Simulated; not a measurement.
# N2: levels of theory, part 2 of 2

The task, for N2: compare levels of theory; the runs are relaxing the atoms, batch in weak fields and harmonic vibrations.

DFT r2SCAN, Gaussian basis cc-pV(T+d)Z, and further levels as typed in the inputs.

## Step 7: Harmonic vibrations

It takes the final geometry of step 6.

input.yaml

```yaml
crystal:
  periodic: [false, false, false]
  atoms:
    - { symbol: "N", position_ang: [0.0, 0.0, 0.00431254] }
    - { symbol: "N", position_ang: [0.0, 0.0, 1.09568746] }
basis:
  gaussian: { orbitals: "cc-pV(T+d)Z.json" }
hamiltonian:
  xc: { name: B3LYP }
phonons: {}
```

Launch:

```sh
> dft run input.yaml --threads 1 --pin off --max-ram 3072MiB --backend cpu --events-out ev --progress --plain --runs-dir out
```

Standard output, cut to the lines that bear on the results:

```text
Warning: RAYON_NUM_THREADS=1 ignored (pool sized by the plan → 1); use --threads N
[...]
Functional definition: B3LYP
[...]
350 factors; their error is unknown
[...]
mean field -2981.50867776 eV, -109.5684229684 hartree, gradient 1.4e-5 eV, S^2 0.000000; 0 other end points of the search recorded, 0 dependent functions left out
[...]
reference -2981.50877175 eV, -109.5684264226 hartree; 7, 7 occupied and 53, 53 virtual orbitals, 350 factors
[...]
350 factors; their error is unknown
[...]
mean field -2981.50867776 eV, -109.5684229684 hartree, gradient 1.4e-6 eV, S^2 0.000000; 0 other end points of the search recorded, 0 dependent functions left out
[...]
reference -2981.50877175 eV, -109.5684264226 hartree; 7, 7 occupied and 53, 53 virtual orbitals, 350 factors
[...]
350 factors; their error is unknown
[...]
reference -2981.50877175 eV, -109.5684264226 hartree; 7, 7 occupied and 53, 53 virtual orbitals, 350 factors
[...]
350 factors; their error is unknown
mean field -2981.50819193 eV, -109.5684051145 hartree, gradient 1.4e-6 eV, S^2 0.000000; 0 other end points of the search recorded, 0 dependent functions left out
[...]
reference -2981.50828592 eV, -109.5684085685 hartree; 7, 7 occupied and 53, 53 virtual orbitals, 350 factors
[...]
350 factors; their error is unknown
mean field -2981.50819749 eV, -109.5684053189 hartree, gradient 1.4e-6 eV, S^2 0.000000; 0 other end points of the search recorded, 0 dependent functions left out
[...]
reference -2981.50829149 eV, -109.5684087732 hartree; 7, 7 occupied and 53, 53 virtual orbitals, 350 factors
Total energy: -2981.50877175 eV, -109.5684264226 hartree
Atom 0 at     0.000000     0.000000     0.004313 Å, force     0.000000    -0.000000    -0.000005 eV/Å
Atom 1 at     0.000000     0.000000     1.095687 Å, force    -0.000000     0.000000     0.000005 eV/Å
Dipole moment:    -0.000000     0.000000     0.000000 e Å
Vibrations: 2449.66 cm⁻¹, zero-point energy 0.151859 eV
```

Wall time 1.6 s (1 thread of Intel Xeon Platinum 8488C (Sapphire Rapids), shared host); peak memory 0.11 GiB.

Harmonic frequencies from the force constants, with rigid motions projected out (i: imaginary):

| mode | cm⁻¹ | IR (km/mol) |
| --- | --- | --- |
| 1 | 2450 | 0.0 |

## Step 8: Relaxing the atoms: PBE0, Gaussian basis cc-pV(T+d)Z

input.yaml

```yaml
relax:
  f_tol: 0.001
  max_steps: 200
crystal:
  periodic: [false, false, false]
  atoms:
    - { symbol: "N", position_ang: [0.0, 0.0, 0.0] }
    - { symbol: "N", position_ang: [0.0, 0.0, 1.1] }
basis:
  gaussian: { orbitals: "cc-pV(T+d)Z.json" }
hamiltonian:
  xc: pbe0
```

Launch:

```sh
> dft run input.yaml --threads 1 --pin off --max-ram 3072MiB --backend cpu --events-out ev --progress --plain --runs-dir out
```

Standard output, cut to the lines that bear on the results:

```text
Warning: RAYON_NUM_THREADS=1 ignored (pool sized by the plan → 1); use --threads N
[...]
Functional definition: PBE0
[...]
356 factors; their error is unknown
[...]
mean field -2978.04644246 eV, -109.4411881680 hartree, gradient 4.2e-7 eV, S^2 0.000000; 0 other end points of the search recorded, 0 dependent functions left out
[...]
reference -2978.04645063 eV, -109.4411884684 hartree; 7, 7 occupied and 53, 53 virtual orbitals, 356 factors
relax step   1: F+E_penalty+E_count = -2978.04644246 eV  Δ(F+E_penalty+E_count) = +0.000e0 eV  max|allowed force component| = 1.522e0 eV/Å  Δτ_max = 0.0000 Å  (22 SCF iters, accepted)
[...]
relax step   4: F+E_penalty+E_count = -2978.05408920 eV  Δ(F+E_penalty+E_count) = -6.061e-8 eV  max|allowed force component| = 4.098e-3 eV/Å  Δτ_max = 0.0000 Å  (15 SCF iters, accepted)
[...]
relax step   5: F+E_penalty+E_count = -2978.05408926 eV  Δ(F+E_penalty+E_count) = -5.294e-8 eV  max|allowed force component| = 9.630e-7 eV/Å  Δτ_max = 0.0000 Å  (15 SCF iters, accepted)
356 factors; their error is unknown
mean field -2978.05408926 eV, -109.4414691826 hartree, gradient 9.5e-6 eV, S^2 0.000000; 1 other end points of the search recorded, 0 dependent functions left out
[...]
reference -2978.05409745 eV, -109.4414694836 hartree; 7, 7 occupied and 53, 53 virtual orbitals, 356 factors
Total energy: -2978.05409745 eV, -109.4414694836 hartree
Atom 0 at    -0.000000    -0.000000     0.004967 Å, force    -0.000000    -0.000000    -0.000001 eV/Å
Atom 1 at     0.000000     0.000000     1.095033 Å, force     0.000000     0.000000     0.000001 eV/Å
Dipole moment:     0.000000     0.000000    -0.000000 e Å
```

It took 1.6 s on 1 thread of Intel Xeon Platinum 8488C (Sapphire Rapids), shared host; peak memory 0.11 GiB.

The steps of the relaxation:

| step | energy from step 1 (eV) | largest force component (eV/Å) |
| --- | --- | --- |
| 1 | 0.0000 | 1.5218 |
| 2 | -0.0074 | 0.2693 |
| 3 | -0.0076 | 0.0060 |
| 4 | -0.0076 | 0.0041 |
| 5 | -0.0076 | 0.0000 |

Step 1 is the start.

Before: Bond lengths: N1–N2 1.100 Å.

After: Bond lengths: N1–N2 1.090 Å.

## Step 9: Batch in weak fields

It takes final geometries of earlier steps.

input.yaml

```yaml
hamiltonian:
  xc: pbe0
batch:
  members: [f0p.yaml, f0m.yaml, f1p.yaml, f1m.yaml, f2p.yaml, f2m.yaml]
output:
  forces: true
scf:
  lower_state_search: "off"
# f0m.yaml, one of 6 members:
crystal:
  periodic: [false, false, false]
  atoms:
    - { symbol: "N", position_ang: [0.0, 0.0, 0.00496684] }
    - { symbol: "N", position_ang: [0.0, 0.0, 1.09503316] }
basis:
  gaussian:
    orbitals: "cc-pV(T+d)Z.json"
    point_charges:
      - { charge: 2.500062, position_ang: [60.0, 0.0, 0.55] }
      - { charge: -2.500062, position_ang: [-60.0, 0.0, 0.55] }
```

Standard output, cut to the lines that bear on the results:

```text
Warning: RAYON_NUM_THREADS=1 ignored (pool sized by the plan → 1); use --threads N
[...]
[... 1 set-up line as earlier in the session ...]
[...]
Member 0: Total energy: -2978.05411283 eV, -109.4414700489 hartree
Member 0: Atom 0 at     0.000000     0.000000     0.004967 Å, force     0.000001    -0.000000    -0.000005 eV/Å
Member 0: Atom 1 at     0.000000     0.000000     1.095033 Å, force     0.000001     0.000000     0.000005 eV/Å
Member 0: Dipole moment:     0.001539    -0.000000    -0.000000 e Å
Member 0: Checks for a lower state left out: stability, starts, cluster_reference, orbital_swaps, neighbouring_geometries, increment
Member 1: Total energy: -2978.05411283 eV, -109.4414700489 hartree
Member 1: Atom 0 at     0.000000     0.000000     0.004967 Å, force    -0.000001    -0.000000    -0.000005 eV/Å
Member 1: Atom 1 at     0.000000     0.000000     1.095033 Å, force    -0.000001     0.000000     0.000005 eV/Å
[...]
Member 3: Checks for a lower state left out: stability, starts, cluster_reference, orbital_swaps, neighbouring_geometries, increment
Member 4: Total energy: -2978.05412641 eV, -109.4414705481 hartree
Member 4: Atom 0 at     0.000000     0.000000     0.004967 Å, force     0.000000    -0.000000    -0.000045 eV/Å
Member 4: Atom 1 at     0.000000     0.000000     1.095033 Å, force    -0.000000     0.000000     0.000039 eV/Å
Member 4: Dipole moment:    -0.000000     0.000000     0.002896 e Å
Member 4: Checks for a lower state left out: stability, starts, cluster_reference, orbital_swaps, neighbouring_geometries, increment
Member 5: Total energy: -2978.05412641 eV, -109.4414705481 hartree
Member 5: Atom 0 at     0.000000     0.000000     0.004967 Å, force     0.000000    -0.000000    -0.000039 eV/Å
Member 5: Atom 1 at     0.000000     0.000000     1.095033 Å, force    -0.000000     0.000000     0.000045 eV/Å
Member 5: Dipole moment:    -0.000000     0.000000    -0.002896 e Å
Member 5: Checks for a lower state left out: stability, starts, cluster_reference, orbital_swaps, neighbouring_geometries, increment
```

Run time: 1.3 s. Hardware: 1 thread of Intel Xeon Platinum 8488C (Sapphire Rapids), shared host; peak memory 0.1 GiB.

## Step 10: Harmonic vibrations

It takes the final geometry of step 9.

input.yaml

```yaml
crystal:
  periodic: [false, false, false]
  atoms:
    - { symbol: "N", position_ang: [0.0, 0.0, 0.00496684] }
    - { symbol: "N", position_ang: [0.0, 0.0, 1.09503316] }
basis:
  gaussian: { orbitals: "cc-pV(T+d)Z.json" }
hamiltonian:
  xc: pbe0
phonons: {}
```

Launch:

```sh
> dft run input.yaml --threads 1 --pin off --max-ram 3072MiB --backend cpu --events-out ev --progress --plain --runs-dir out
```

Standard output, cut to the lines that bear on the results:

```text
Warning: RAYON_NUM_THREADS=1 ignored (pool sized by the plan → 1); use --threads N
[...]
[... 1 set-up line as earlier in the session ...]
[...]
356 factors; their error is unknown
[...]
mean field -2978.05408926 eV, -109.4414691826 hartree, gradient 1.2e-5 eV, S^2 0.000000; 0 other end points of the search recorded, 0 dependent functions left out
[...]
reference -2978.05409745 eV, -109.4414694836 hartree; 7, 7 occupied and 53, 53 virtual orbitals, 356 factors
[...]
356 factors; their error is unknown
[...]
mean field -2978.05408926 eV, -109.4414691826 hartree, gradient 1.3e-6 eV, S^2 0.000000; 0 other end points of the search recorded, 0 dependent functions left out
[...]
reference -2978.05409745 eV, -109.4414694836 hartree; 7, 7 occupied and 53, 53 virtual orbitals, 356 factors
[...]
356 factors; their error is unknown
[...]
reference -2978.05409745 eV, -109.4414694836 hartree; 7, 7 occupied and 53, 53 virtual orbitals, 356 factors
[...]
356 factors; their error is unknown
mean field -2978.05359066 eV, -109.4414508596 hartree, gradient 1.3e-6 eV, S^2 0.000000; 0 other end points of the search recorded, 0 dependent functions left out
[...]
reference -2978.05359886 eV, -109.4414511607 hartree; 7, 7 occupied and 53, 53 virtual orbitals, 356 factors
[...]
356 factors; their error is unknown
mean field -2978.05359647 eV, -109.4414510730 hartree, gradient 1.3e-6 eV, S^2 0.000000; 0 other end points of the search recorded, 0 dependent functions left out
[...]
reference -2978.05360466 eV, -109.4414513739 hartree; 7, 7 occupied and 53, 53 virtual orbitals, 356 factors
Total energy: -2978.05409745 eV, -109.4414694836 hartree
Atom 0 at     0.000000     0.000000     0.004967 Å, force    -0.000000    -0.000000    -0.000003 eV/Å
Atom 1 at     0.000000     0.000000     1.095033 Å, force     0.000000     0.000000     0.000003 eV/Å
Dipole moment:     0.000000    -0.000000     0.000000 e Å
Vibrations: 2481.75 cm⁻¹, zero-point energy 0.153849 eV
```

Wall time 1.6 s (1 thread of Intel Xeon Platinum 8488C (Sapphire Rapids), shared host); peak memory 0.11 GiB.

Harmonic frequencies from the force constants, with rigid motions projected out (i: imaginary):

```
mode  cm⁻¹  IR (km/mol)
   1  2482          0.0
```

## Step 11: Results

This closing draws on all 2 parts.

```
step                               level  energy above the lowest (eV)  charge  2S+1 typed  ⟨S²⟩  dipole (D)  bond (Å)   time
   2  r2SCAN, Gaussian basis cc-pV(T+d)Z                         0.000       0           1  0.00        0.00     1.094  2.4 s
   4  r2SCAN, Gaussian basis cc-pV(T+d)Z                         0.000       0           1  0.00        0.00     1.094  2.4 s
   5   B3LYP, Gaussian basis cc-pV(T+d)Z                         0.000       0           1  0.00        0.00     1.091  1.7 s
   7   B3LYP, Gaussian basis cc-pV(T+d)Z                         0.000       0           1  0.00        0.00     1.091  1.6 s
   8    PBE0, Gaussian basis cc-pV(T+d)Z                         0.000       0           1  0.00        0.00     1.090  1.6 s
  10    PBE0, Gaussian basis cc-pV(T+d)Z                         0.000       0           1  0.00        0.00     1.090  1.6 s
```

Energies compare only among runs of one formula, size, charge, level and basis; each such set counts from its lowest member.

```
                      quantity      value
  mean polarisability (step 3)    1.44 Å³
 harmonic frequencies (step 4)  2429 cm⁻¹
    zero-point energy (step 4)   0.151 eV
  mean polarisability (step 6)    1.44 Å³
 harmonic frequencies (step 7)  2450 cm⁻¹
    zero-point energy (step 7)   0.152 eV
  mean polarisability (step 9)    1.43 Å³
harmonic frequencies (step 10)  2482 cm⁻¹
   zero-point energy (step 10)   0.154 eV
```

In words: In step 4 all modes are real: a minimum. In step 7 all modes are real: a minimum. In step 10 all modes are real: a minimum.
